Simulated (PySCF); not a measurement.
Isomers of C4H7Cl, mass 90.024 u with the commonest isotopes. Theory: PBE0-D3(BJ)/def2-SVP geometry optimisation, gas phase (PySCF). One conformer each, none proved a minimum here; rigid rotors.

**Question.** Order these by rotational constant B, smallest first.
A. `[CH3:1][CH2:2]/[CH:3]=[CH:4]\[Cl:5]` with C1–C2–C3–C4 115°
B. `[CH2:1]=[CH:2][C@H:3]([CH3:4])[Cl:5]` with C1–C2–C3–C4 -122° (3-chloro-1-butene)
C. `[CH3:1]/[CH:2]=[CH:3]/[CH2:4][Cl:5]` with C2–C3–C4–Cl5 117°
D. `[CH2:1]=[C:2]([CH3:3])[CH2:4][Cl:5]` with C1–C2–C4–Cl5 -120°
E. `C/C=C(/C)Cl`
F. `C[C@@H]1C[C@H]1Cl`
G. `[CH2:1]=[C:2]([Cl:3])[CH2:4][CH3:5]` with C1–C2–C4–C5 116° (2-chloro-1-butene)

**Answer.** C (1475 MHz), A (1966 MHz), F (2234 MHz), D (2412 MHz), B (2779 MHz), G (3219 MHz), E (3353 MHz).

**Question.** Order these by rotational constant A, largest first.
A. `[CH3:1]/[CH:2]=[CH:3]/[CH2:4][Cl:5]` with C2–C3–C4–Cl5 117°
B. `C/C=C(\Cl)C`
C. `[CH2:1]=[C:2]([CH3:3])[CH2:4][Cl:5]` with C1–C2–C4–Cl5 -120°
D. `[CH2:1]=[C:2]([Cl:3])[CH2:4][CH3:5]` with C1–C2–C4–C5 116°
E. `C[C@@H]1C[C@H]1Cl`
F. `[CH2:1]=[CH:2][C@H:3]([CH3:4])[Cl:5]` with C1–C2–C3–C4 -122° (3-chloro-1-butene)
G. `[CH3:1][CH2:2]/[CH:3]=[CH:4]\[Cl:5]` with C1–C2–C3–C4 115°

**Answer.** A (14673 MHz), E (9839 MHz), G (8904 MHz), C (7165 MHz), F (5653 MHz), D (5122 MHz), B (4948 MHz).

**Question.** Order these by out-of-plane moment Σ m c² = (Ia + Ib − Ic)/2, smallest first.
A. `[CH2:1]=[CH:2][C@H:3]([CH3:4])[Cl:5]` with C1–C2–C3–C4 -122° (3-chloro-1-butene)
B. `[CH3:1]/[CH:2]=[CH:3]/[CH2:4][Cl:5]` with C2–C3–C4–Cl5 117°
C. `[CH3:1][CH2:2]/[CH:3]=[CH:4]\[Cl:5]` with C1–C2–C3–C4 115°
D. `[CH2:1]=[C:2]([CH3:3])[CH2:4][Cl:5]` with C1–C2–C4–Cl5 -120° (3-chloro-2-methylpropene)
E. `[CH2:1]=[C:2]([Cl:3])[CH2:4][CH3:5]` with C1–C2–C4–C5 116° (2-chloro-1-butene)
F. `C/C=C(/C)Cl`

**Answer.** F (3.16 u·Å²), B (10.76 u·Å²), A (11.37 u·Å²), E (11.77 u·Å²), C (12.35 u·Å²), D (14.81 u·Å²).

| SMILES | point group | Ia (u·Å²) | Ib (u·Å²) | Ic (u·Å²) | κ | μa (D) | μb (D) | μc (D) |
| --- | --- | --- | --- | --- | --- | --- | --- | --- |
| C/C=C/CCl | C1 | 34.44 | 342.58 | 355.49 | -0.99 | 2.02 | 1.07 | 0.01 |
| C=C(C)CCl | C1 | 70.54 | 209.50 | 250.41 | -0.85 | 1.44 | 0.24 | 0.90 |
| CC/C=C\Cl | C1 | 56.76 | 257.11 | 289.18 | -0.94 | 1.20 | 0.85 | 0.05 |
| C=C(Cl)CC | C1 | 98.67 | 157.00 | 232.14 | -0.29 | 1.22 | 0.85 | 0.15 |
| C=C[C@H](C)Cl | C1 | 89.40 | 181.86 | 248.53 | -0.59 | 1.48 | 1.25 | 0.30 |
| C[C@@H]1C[C@H]1Cl | C1 | 51.36 | 226.22 | 252.61 | -0.94 | 1.88 | 0.29 | 0.31 |
| C/C=C(/C)Cl | Cs | 102.13 | 150.73 | 246.55 | -0.10 | 0.63 | 1.37 | 0.00 |

Timing: 7 timed runs behind this (PBE0-D3(BJ)/def2-SVP geometry optimisation; inputs of 12 atoms) took 11 to 22 s of wall time each (median 19 s), on one thread (processor not recorded).
